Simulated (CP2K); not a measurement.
# One shape, several levels: doublet CH4N2O−

Aim: a comparison of 3 runs (UHF/3-21G, GFN2-xTB, PM3) of doublet CH4N2O−. 

Program for the calculation: CP2K 2026.2.

8 further runs of the same task are left out: 8 that didn't finish.

## Step 1: The structure to begin with

The species is CH4N2O− (8 atoms), meant as a doublet with charge -1. As SMILES of the parent species, `NC(N)=O`. The coordinates come from a PBE0-D4/def2-TZVP relaxation. That shape belongs to the parent species and isn't relaxed for this state.

Bond lengths: N1–C2 1.376 Å, C2–N3 1.376 Å, C2–O4 1.211 Å, N1–H5 1.006 Å, N1–H6 1.006 Å, N3–H7 1.006 Å, N3–H8 1.006 Å. Angles: N1–C2–N3 114.1°, N1–C2–O4 122.9°, N3–C2–O4 122.9°, C2–N1–H5 113.4°, C2–N1–H6 118.4°, C2–N3–H7 113.4°, C2–N3–H8 118.4°, H5–N1–H6 115.2°, H7–N3–H8 115.2°.

## Step 2: The energy at UHF/3-21G (run 1)

Input file qs.inp:

```
&FORCE_EVAL
  METHOD Quickstep
  &DFT
    BASIS_SET_FILE_NAME ./3_21g.basis
    POTENTIAL_FILE_NAME POTENTIAL
    CHARGE -1
    MULTIPLICITY 2
    LSD T
    # Quickstep
    &QS
      METHOD GAPW
      EPS_DEFAULT 1.0E-10
    &END QS
    &MGRID
      CUTOFF 280
      REL_CUTOFF 50
      NGRIDS 4
    &END MGRID
    &POISSON
      PERIODIC NONE
      POISSON_SOLVER WAVELET
    &END POISSON
    &SCF
      SCF_GUESS ATOMIC
      EPS_SCF 1.0E-07
      MAX_SCF 100
      ADDED_MOS 10
      &DIAGONALIZATION
        ALGORITHM STANDARD
      &END DIAGONALIZATION
      &MIXING
        METHOD DIRECT_P_MIXING
        ALPHA 0.4
      &END MIXING
    &END SCF
    # exchange and correlation
    &XC
      &XC_FUNCTIONAL NONE
      &END XC_FUNCTIONAL
      &HF
        FRACTION 1
        &SCREENING
          EPS_SCHWARZ 1.0E-10
          SCREEN_ON_INITIAL_P F
        &END SCREENING
        &INTERACTION_POTENTIAL
          POTENTIAL_TYPE COULOMB
        &END INTERACTION_POTENTIAL
        &MEMORY
          MAX_MEMORY 1050
        &END MEMORY
      &END HF
    &END XC
    # extra output
    &PRINT
      &MOMENTS
        PERIODIC F
        REFERENCE COM
        MAX_MOMENT 1
      &END MOMENTS
      &MO ON
        ENERGIES T
        OCCUPATION_NUMBERS T
        NDIGITS 6
        &EACH
          QS_SCF 0
        &END EACH
        ADD_LAST NUMERIC
      &END MO
      &LOWDIN ON
      &END LOWDIN
      &HIRSHFELD OFF
      &END HIRSHFELD
      &MO_MOLDEN ON
        NDIGITS 8
      &END MO_MOLDEN
    &END PRINT
  &END DFT
  # atoms, cell and kinds
  &SUBSYS
    # vacuum box
    &CELL
      ABC [angstrom] 13.6 13.6 13.6
      PERIODIC NONE
    &END CELL
    &COORD
      N     -0.091180     1.153200    -0.236100
      C     -0.242410    -0.206120    -0.390990
      N      0.326430    -0.953280     0.615330
      O     -0.825140    -0.701360    -1.330440
      H     -0.670530     1.692970    -0.856600
      H     -0.003880     1.521090     0.696140
      H      0.387130    -1.933960     0.399490
      H      1.119580    -0.572540     1.103170
    &END COORD
    &TOPOLOGY
      &CENTER_COORDINATES
      &END CENTER_COORDINATES
    &END TOPOLOGY
    &KIND N
      BASIS_SET 3-21G
      POTENTIAL ALL
      LEBEDEV_GRID 194
      RADIAL_GRID 100
    &END KIND
    &KIND C
      BASIS_SET 3-21G
      POTENTIAL ALL
      LEBEDEV_GRID 194
      RADIAL_GRID 100
    &END KIND
    &KIND O
      BASIS_SET 3-21G
      POTENTIAL ALL
      LEBEDEV_GRID 194
      RADIAL_GRID 100
    &END KIND
    &KIND H
      BASIS_SET 3-21G
      POTENTIAL ALL
      LEBEDEV_GRID 194
      RADIAL_GRID 100
    &END KIND
  &END SUBSYS
&END FORCE_EVAL
&GLOBAL
  PROJECT_NAME qs
  RUN_TYPE ENERGY
  PRINT_LEVEL MEDIUM
&END GLOBAL
```

Started as:

```
$ OMP_NUM_THREADS=1 cp2k.psmp qs.inp > qs.out
```

The program printed:

```text
CP2K| version string:                                       CP2K version 2026.2
[...]
 GLOBAL| Method name                                                        CP2K
[...]
 GLOBAL| Run type                                                         ENERGY
[...]
 DFT| Spin unrestricted (spin-polarized) Kohn-Sham calculation               UKS
 DFT| Multiplicity                                                             2
[...]
 DFT| Charge                                                                  -1
[...]
 QS| Method:                                                                GAPW
[...]
 QS| Density cutoff [a.u.]:                                                140.0
[...]
 QS| Relative density cutoff [a.u.]:                                        25.0
[...]
                             - Atoms:                                          8
[...]
                             - Spherical basis functions:                     44
[...]
 Number of electrons:                                                         17
[...]
     1 P_Mix/Diag. 0.40E+00    2.7     0.80244886      -228.5556412955 -2.29E+02
[...]
    86 DIIS/Diag.  0.10E-07    2.0     0.00000007      -222.4996962630  1.50E-09
  *** SCF run converged in    86 steps ***
[...]
  Overlap energy of the core charge distribution:               0.00000308201664
  Self energy of the core charge distribution:               -203.26391616876651
  Core Hamiltonian energy:                                    -24.85908095331273
  Hartree energy:                                              65.67818751467539
  Exchange-correlation energy:                                  0.00000000000000
  Hartree-Fock Exchange energy:                               -28.29995496564322
[...]
 ENERGY| Total FORCE_EVAL ( QS ) energy [hartree]           -222.499696263029193
[...]
```

Run time: 2.9 min. Hardware: 1 thread of Arm Neoverse V1, shared host; peak memory 1.1 GiB.

## Step 3: A single-point energy at GFN2-xTB (run 2)

Input file molecule.xyz:

```xyz
8

N     -0.091180     1.153200    -0.236100
C     -0.242410    -0.206120    -0.390990
N      0.326430    -0.953280     0.615330
O     -0.825140    -0.701360    -1.330440
H     -0.670530     1.692970    -0.856600
H     -0.003880     1.521090     0.696140
H      0.387130    -1.933960     0.399490
H      1.119580    -0.572540     1.103170
```

Input file mol.inp:

```
&GLOBAL
 PROJECT_NAME mol
 RUN_TYPE ENERGY
 PRINT_LEVEL MEDIUM
&END GLOBAL
&FORCE_EVAL
 METHOD Quickstep
 &DFT
  CHARGE -1
  MULTIPLICITY 2
  SPIN_POLARIZED T
  ! Quickstep
  &QS
   METHOD XTB
   EPS_DEFAULT 1.0E-10
   &XTB
    GFN_TYPE TBLITE
    &TBLITE
     METHOD GFN2
    &END TBLITE
    CHECK_ATOMIC_CHARGES F
   &END XTB
  &END QS
  &POISSON
   PERIODIC NONE
   POISSON_SOLVER ANALYTIC
  &END POISSON
  ! SCF settings
  &SCF
   SCF_GUESS ATOMIC
   EPS_SCF 1.0E-06
   MAX_SCF 150
   ADDED_MOS 8
   &DIAGONALIZATION
    ALGORITHM STANDARD
   &END DIAGONALIZATION
   &MIXING
    METHOD DIRECT_P_MIXING
    ALPHA 0.4
   &END MIXING
   &SMEAR ON
    METHOD FERMI_DIRAC
    ELECTRONIC_TEMPERATURE [K] 300
    FIXED_MAGNETIC_MOMENT 1.0
   &END SMEAR
  &END SCF
  ! extra output
  &PRINT
   &MOMENTS
    PERIODIC F
    REFERENCE COM
    MAX_MOMENT 1
   &END MOMENTS
   &MO ON
    ENERGIES T
    OCCUPATION_NUMBERS T
    NDIGITS 6
    &EACH
     QS_SCF 0
    &END EACH
    ADD_LAST NUMERIC
   &END MO
   &HIRSHFELD OFF
   &END HIRSHFELD
  &END PRINT
 &END DFT
 ! atoms, cell and kinds
 &SUBSYS
  &CELL
   ABC 11.9 13.6 12.4
   PERIODIC NONE
  &END CELL
  &TOPOLOGY
   COORD_FILE_NAME molecule.xyz
   COORD_FILE_FORMAT XYZ
   &CENTER_COORDINATES
   &END CENTER_COORDINATES
  &END TOPOLOGY
 &END SUBSYS
&END FORCE_EVAL
```

Started as:

```
$ OMP_NUM_THREADS=1 cp2k.psmp mol.inp > mol.out
```

The program printed:

```text
CP2K| version string:                                       CP2K version 2026.2
[...]
 GLOBAL| Method name                                                        CP2K
[...]
 GLOBAL| Run type                                                         ENERGY
[...]
                             - Atoms:                                          8
[...]
                             - Spherical basis functions:                     20
[...]
 Number of electrons:                                                         13
[...]
  *** SCF run converged in    12 steps ***
[...]
  Fermi energy:                                                 0.15386550565308
[...]
 TB_DIPOLE| Moment [Debye]          1.53009861       1.30018809       2.46693624
 TB_DIPOLE| Derivative [a.u.]       0.00000000       0.00000000       0.00000000
[...]
 ENERGY| Total FORCE_EVAL ( QS ) energy [hartree]            -14.137098601842688
[...]
```

It took 0.28 s on 1 thread of Arm Neoverse V1, shared host.

## Step 4: A single-point energy at PM3 (run 3)

Input file gas.inp:

```
&GLOBAL
  PROJECT gas
  RUN_TYPE ENERGY
  PRINT_LEVEL MEDIUM
&END GLOBAL
&FORCE_EVAL
  METHOD QS
  &DFT
    CHARGE -1
    MULTIPLICITY 2
    UNRESTRICTED_KOHN_SHAM T
    &QS
      METHOD PM3
      EPS_DEFAULT 1.0E-10
      &SE
        &COULOMB
          CUTOFF [angstrom] 50
          RC_RANGE [angstrom] 0
        &END COULOMB
        &EXCHANGE
          CUTOFF [angstrom] 50
          RC_RANGE [angstrom] 0
        &END EXCHANGE
      &END SE
    &END QS
    &POISSON
      PERIODIC NONE
      POISSON_SOLVER ANALYTIC
    &END POISSON
    &SCF
      SCF_GUESS ATOMIC
      EPS_SCF 1.0E-07
      MAX_SCF 40
      &OT
        MINIMIZER CG
        PRECONDITIONER FULL_SINGLE_INVERSE
      &END OT
      &OUTER_SCF
        EPS_SCF 1.0E-07
        MAX_SCF 10
      &END OUTER_SCF
    &END SCF
    &PRINT
      &MOMENTS
        PERIODIC F
        REFERENCE COM
        MAX_MOMENT 1
      &END MOMENTS
      &MO_CUBES
        NLUMO 3
        NHOMO -1
        WRITE_CUBE F
      &END MO_CUBES
      &HIRSHFELD OFF
      &END HIRSHFELD
    &END PRINT
  &END DFT
  &SUBSYS
    &CELL
      ABC 17.9 19.6 18.4
      PERIODIC NONE
    &END CELL
    &COORD
      N      8.711600    11.073695     9.077535
      C      8.560370     9.714375     8.922645
      N      9.129210     8.967215     9.928965
      O      7.977640     9.219135     7.983195
      H      8.132250    11.613465     8.457035
      H      8.798900    11.441585    10.009775
      H      9.189910     7.986535     9.713125
      H      9.922360     9.347955    10.416805
    &END COORD
  &END SUBSYS
&END FORCE_EVAL
```

Started as:

```
$ OMP_NUM_THREADS=1 cp2k.psmp -i gas.inp > gas.out 2>&1
```

The program printed:

```text
CP2K| version string:                                       CP2K version 2026.2
[...]
 GLOBAL| Method name                                                        CP2K
[...]
 GLOBAL| Run type                                                         ENERGY
[...]
                             - Atoms:                                          8
[...]
                             - Spherical basis functions:                     20
[...]
 Number of electrons:                                                         13
[...]
     1 OT CG       0.80E-01    0.0     0.18472064       -24.7792757038 -2.48E+01
[...]
    37 OT CG       0.58E+00    0.0     0.00000008       -29.3149175413 -1.58E-12
  *** SCF run converged in    37 steps ***
  Core-core repulsion energy [eV]:                           1595.04731921945677
  Core Hamiltonian energy [eV]:                             -1311.69761544455787
  Two-electron integral energy [eV]:                        -2162.09835543028657
  Electronic energy [eV]:                                   -2392.74679315970116
  Total energy [eV]:                                         -797.69947394024427
  Atomic reference energy [eV]:                               796.92388446802170
  Heat of formation [kcal/mol]:                               -17.88551953917335
[...]
 SE_DIPOLE| Moment [Debye]         -1.49416370      -1.26877162      -2.41025736
 SE_DIPOLE| Derivative [a.u.]       0.00000000       0.00000000       0.00000000
 *** WARNING in qs_scf_post_se.F:140 :: Printing of MO cube files not ***
 *** implemented for Semi-Empirical method.                           ***
 ENERGY| Total FORCE_EVAL ( QS ) energy [hartree]            -29.314917541323318
[...]
```

Wall time 1.8 s (1 thread of Arm Neoverse V1, shared host).

## Step 5: Overview of the runs

```
run      level  scheme  SCF convergence threshold  energy (Eh)  HOMO energy (eV)  LUMO energy (eV)  wall time
  1  UHF/3-21G    GAPW                      1e-07  -222.499696              5.98             11.75    2.9 min
  2   GFN2-xTB       –                      1e-06   -14.137099              3.03              3.62     0.28 s
  3        PM3       –                      1e-07   -29.314918                 –                 –      1.8 s
```

## Step 6: What came out

| quantity | value |
| --- | --- |
| run 3: total energy | -29.31492 Eh |
| run 3: heat of formation | -17.9 kcal/mol |

What this shows: In run 1 the HOMO lies above zero, so the outermost electron may be held by the basis alone. Force-field and semi-empirical energies have zeros of their own, so their totals don't compare. All runs together took 3 min, the longest 2.9 min.
